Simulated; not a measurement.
System: wurtzite AgI. Method: r²SCAN (PAW).

Settings: plane-wave cutoff 500 eV, 4×4×1 k mesh (along the axes of the cell as run), gaussian smearing 0.02 eV, scalar-relativistic PAW data made under PBE.

Predict the surface energy of the (11-20) face and ionisation potential of the slab.


- surface energy of the (11-20) face: 0.10 J/m²
- ionisation potential of the slab: 6.03 eV

The slab of 24 atoms is relaxed and unreconstructed.

Spin–orbit coupling is not included.

Static lattice: no zero-point or thermal effects.

The program is a code for electronic structure.
